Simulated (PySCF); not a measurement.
Gas-phase reaction: Si₂H₆ + CH₃COOH = 2 CH₃SiH + 2 OH

Computed with PySCF and rigid-rotor harmonic-oscillator thermochemistry at 1 bar. † marks an energy on the PBE0/def2-TZVP geometry and frequencies. CCSD(T) freezes the core. Open shells (unrestricted): OH (multiplicity 2, electronic degeneracy 4); the rest are closed-shell singlets. Spin-orbit splitting is ignored; it lowers the true energy and changes the entropy of OH. B3LYP is the form with VWN-RPA correlation. CH₃SiH: computed as isolated molecules; such fragments, hydroxides, amides, oligomers or adducts are transient or little studied in the gas. CCSD(T) isn't extrapolated to the basis-set limit; its ΔH°(298 K) is 848.1 kJ in def2-SVP and 832.8 kJ in def2-TZVPP. The harmonic model lacks anharmonicity and excited electronic states, which grow with temperature; levels with a mode under 35 cm⁻¹ are left out. Internal rotation in Si₂H₆, CH₃COOH, CH₃SiH is treated as a harmonic vibration of one conformer, which makes the entropy rough.

ΔH° and ΔS° at 298 K: B3LYP/def2-TZVP† 833 kJ, 328 J/K; BLYP/def2-TZVP† 832 kJ, 328 J/K; CCSD(T)/def2-TZVPP† 833 kJ, 328 J/K; HF/def2-TZVP† 659 kJ, 328 J/K.

### Question
With the heat capacities included, give log10 K (1 bar) at 1200, 1400, 1600, 2000, 2500 K from B3LYP/def2-TZVP†, BLYP/def2-TZVP†, CCSD(T)/def2-TZVPP†, HF/def2-TZVP†.

### Answer
```
T (K)  B3LYP/def2-TZVP†  BLYP/def2-TZVP†  CCSD(T)/def2-TZVPP†  HF/def2-TZVP†
-----  ----------------  ---------------  -------------------  -------------
1200              -19.0            -18.9                -19.0          -11.4
1400              -13.9            -13.8                -13.9           -7.4
1600              -10.1            -10.0                -10.1           -4.4
2000               -4.8             -4.8                 -4.8           -0.2
2500               -0.6             -0.6                 -0.6            3.0
```
